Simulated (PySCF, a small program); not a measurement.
Ways to converge the cycle: SCF convergence aids in the sto-3g basis, for LiF, spin multiplicity 1. Computed by a small program with PySCF. RHF with one setting changed at a time; a run stops when the energy changes by less than 1e-09 hartree and the error matrix is below 1e-5. The start is the core Hamiltonian. Damping d keeps d of the old density; a shift (hartree) raises the virtual levels; DIIS n extrapolates F over n matrices.

Geometry (angstrom):
```
atom       x       y       z
Li    0.0000  0.0000  0.0000
F     0.0000  0.0000  3.1070
```

lowest restricted solution found by these runs and by PySCF = -105.152088 hartree

Largest element of the error matrix X^T (FDS - SDF) X:
```
iteration    plain  damping 0.3  damping 0.6  shift 0.4   DIIS 3   DIIS 8
1          2.2e-01      2.2e-01      2.2e-01    2.2e-01  2.2e-01  2.2e-01
2          8.0e-01      3.8e-01      1.6e-01    1.5e-01  8.0e-01  8.0e-01
3          1.9e-01      6.5e-02      8.9e-02    1.3e-01  1.5e-01  1.5e-01
4          8.4e-01      9.0e-02      6.4e-02    5.4e-02  1.6e-01  1.6e-01
5          2.0e-01      9.7e-02      7.6e-02    4.0e-02  1.6e-01  1.3e-01
6          8.4e-01      6.2e-02      9.0e-02    3.3e-02  3.1e+00  1.6e-01
8          8.4e-01      2.5e-02      6.2e-02    2.1e-02  1.2e-02  1.2e-02
10         8.4e-01      8.1e-03      3.4e-02    1.1e-02  1.8e-03  6.5e-04
14         8.4e-01      7.4e-04      1.2e-02    4.7e-03  4.2e-06  4.8e-08
20         8.4e-01      3.8e-05      2.5e-03    1.7e-03        -        -
30         8.4e-01            -      1.3e-04    2.3e-04        -        -
45         2.0e-01            -      2.6e-06    1.1e-05        -        -
60         8.4e-01            -            -          -        -        -
```

How each run ends:
```
run          iterations  E (hartree)                                           state
plain               >60    -94.11722  has stopped falling: swings between two states
damping 0.3          24   -105.15209                                    lowest found
damping 0.6          45   -105.15209                                    lowest found
shift 0.4            46   -105.15209                                    lowest found
DIIS 3               14   -105.15209                                    lowest found
DIIS 8               14   -105.15209                                    lowest found
```

What does the comparison show, and why?

5 of 6 runs reach the lowest restricted solution found, in 14 to 46 iterations (fastest: DIIS 3, DIIS 8). Not converged: plain. Plain steps overshoot here, and damping or a shift shortens them enough to converge. DIIS 3 and DIIS 8 gain by cancelling the error over several earlier matrices, much as a quasi-Newton step does. The restricted reference is unstable here: a spin-polarised solution lies 0.1549 hartree lower (PySCF), so results built on it describe a poor reference.

Cost: one of the runs behind this, made with a small program (2 atoms in its input), took 1.3 s of wall time on one thread of Intel Xeon at 2.6 GHz. The host was shared, so the time is rough.
